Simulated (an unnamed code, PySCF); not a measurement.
How the smallest direct gap on the k points sampled of cubic BN moves with the method

No measured gap is used here.

All levels are at the measured cell.

### Question
Put these levels in order of the smallest direct gap on the k points sampled that they give for cubic BN, smallest first: HSE06 (unnamed code), QSGW@PBE (PySCF), r²SCAN (unnamed code).

### Answer
r²SCAN (9.56 eV), HSE06 (10.56 eV), QSGW@PBE (12.03 eV)

At these levels the smallest gap is indirect and lower: QSGW@PBE 7.00, r²SCAN 5.00, HSE06 5.79 eV. Computed values are for a static lattice.  A ± on a computed value is a rough bar: the spread of its extrapolation, a floor set from checks against published values, or a statistical error. Values are at the measured cell. Cutoffs and k meshes differ between the levels. The unnamed code's density-functional and Hartree–Fock values are scalar-relativistic unless marked +SOC, with PAW data made under PBE.
